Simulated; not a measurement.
# C2H3O (vinyloxy radical) at UB2PLYP/aug-cc-pVDZ

What is the vertical doublet–quartet gap of C2H3O (vinyloxy radical) at UB2PLYP/aug-cc-pVDZ? 

Program for the calculation: unnamed code.

33 further runs of the same task are left out: 33 set aside as unsound or not needed. Runs told in other sessions of the task aren't counted.

## 1. The molecule

The species is C2H3O (6 atoms), meant as a doublet with charge 0. SMILES: `C=C[O]`. The shape is that of a PBE0-D4/def2-TZVP optimisation.

Bond lengths: C1–C2 1.420 Å, C2–O3 1.226 Å, C1–H4 1.083 Å, C1–H5 1.083 Å, C2–H6 1.106 Å. Angles: C1–C2–O3 123.0°, C1–C2–H6 116.8°, O3–C2–H6 120.2°, C2–C1–H4 119.3°, C2–C1–H5 121.1°, H4–C1–H5 119.6°.

## 2. The energy at UB2PLYP/aug-cc-pVDZ

File input.yaml:

```yaml
crystal:
  periodic: [false, false, false]
  atoms:
    - {symbol: C, position_ang: [-0.535600, 0.055800, -0.481000]}
    - {symbol: C, position_ang: [0.531200, -0.055700, 0.450000]}
    - {symbol: O, position_ang: [0.984900, -1.132800, 0.821000]}
    - {symbol: H, position_ang: [-0.977900, -0.844800, -0.889800]}
    - {symbol: H, position_ang: [-0.912600, 1.024000, -0.787600]}
    - {symbol: H, position_ang: [0.952100, 0.889600, 0.841100]}
basis:
  gaussian:
    orbitals: aug-cc-pVDZ
magnetization:
  spin_polarized: true
  initial_magnetization: 1
hamiltonian:
  xc: {name: B2PLYP}
correlation:
  frozen_orbitals: {C: 1, H: 0, O: 1}
accuracy: high
output: {orbitals: {seedname: orbitals}}
```

On the command line:

```sh
$ dft run input.yaml --threads 1 --pin off --max-ram 2610MiB --events-out events.jsonl --progress --plain --runs-dir runs
```

What it wrote:

```text
Warning: RAYON_NUM_THREADS=1 ignored (pool sized by the plan → 1); use --threads N
Functional definition: B2PLYP
  name "B2PLYP"
  parameter a = 0.53
  parameter c = 0.27
  exchange = (1 - a)*b88_x + a*exact_x
  correlation = (1 - c)*lyp_c + c*(mp2_os + mp2_ss)
1866 factors; integrals over basis functions are off by at most 2.9e-9 eV
mean field evaluation 1: about -4157.4592 eV, gradient 2.6e1 eV
mean field evaluation 2: about -4157.4781 eV, gradient 2.6e1 eV
mean field evaluation 4: about -4160.4269 eV, gradient 5.7e0 eV
mean field evaluation 8: about -4160.6009 eV, gradient 5.9e-1 eV
mean field evaluation 16: about -4160.6128 eV, gradient 2.4e-3 eV
mean field evaluation 32: about -4160.6128 eV, gradient 6.8e-8 eV
mean field -4160.61284133 eV, -152.8997017540 hartree, gradient 6.8e-8 eV, S^2 0.800408; 2 other end points of the search recorded, 0 dependent functions left out
3 core orbitals not correlated: weight in the atoms' cores, before any rotation towards them, 1.000 or more for the frozen orbitals, at most 0.000 for the correlated occupied ones
reference -4160.61286878 eV, -152.8997027629 hartree; 9, 8 occupied and 84, 85 virtual orbitals, 1866 factors
second order -14.72469222 eV of doubles, -0.00000000 eV of singles
Total energy: -4164.58853568 eV, -153.0458058266 hartree
```

Run time: 13 s. Hardware: 1 thread of Arm Neoverse V2, shared host; peak memory 0.34 GiB.

## 3. The quartet

Changes to input.yaml since step 2:

```diff
@@ -12,10 +12,10 @@
     orbitals: aug-cc-pVDZ
+hamiltonian:
+  xc: {name: B2PLYP}
 magnetization:
   spin_polarized: true
-  initial_magnetization: 1
-hamiltonian:
-  xc: {name: B2PLYP}
+  initial_magnetization: 3
+accuracy: high
+output: {orbitals: {seedname: orbitals}}
 correlation:
   frozen_orbitals: {C: 1, H: 0, O: 1}
-accuracy: high
-output: {orbitals: {seedname: orbitals}}
```

On the command line:

```sh
$ dft run input.yaml --threads 1 --pin off --max-ram 2610MiB --events-out events.jsonl --progress --plain --runs-dir runs
```

What it wrote, cut to the lines that bear on the results:

```text
Warning: RAYON_NUM_THREADS=1 ignored (pool sized by the plan → 1); use --threads N
[... 2 set-up lines as earlier in the session ...]
[...]
1866 factors; integrals over basis functions are off by at most 2.9e-9 eV
[...]
mean field -4156.11171923 eV, -152.7342885681 hartree, gradient 4.4e-8 eV, S^2 3.767015; 0 other end points of the search recorded, 0 dependent functions left out
3 core orbitals not correlated: weight in the atoms' cores, before any rotation towards them, 1.000 or more for the frozen orbitals, at most 0.000 for the correlated occupied ones
reference -4156.11174485 eV, -152.7342895094 hartree; 10, 7 occupied and 83, 86 virtual orbitals, 1866 factors
second order -13.22355718 eV of doubles, -0.00000000 eV of singles
Total energy: -4159.68210528 eV, -152.8654978354 hartree
```

It took 12 s on 1 thread of Arm Neoverse V2, shared host; peak memory 0.33 GiB.

## 4. What came out

At UB2PLYP/aug-cc-pVDZ, 3 core orbitals frozen:

| quantity | value |
| --- | --- |
| doublet: total energy | -153.04581 Eh |
| doublet: HOMO energy (SCF part's orbitals) (highest over α and β) | -9.13 eV |
| doublet: LUMO energy (SCF part's orbitals) (lowest over α and β) | -1.92 eV |
| doublet: ⟨S²⟩ | 0.800 |
| quartet: total energy | -152.86550 Eh |
| quartet: HOMO energy (SCF part's orbitals) (highest over α and β) | -4.05 eV |
| quartet: LUMO energy (SCF part's orbitals) (lowest over α and β) | -2.58 eV |
| quartet: ⟨S²⟩ | 3.767 |
| vertical energy of the quartet above the doublet | 4.906 eV |

**Reading.** At this shape the quartet lies 4.91 eV (473 kJ/mol) above the doublet.
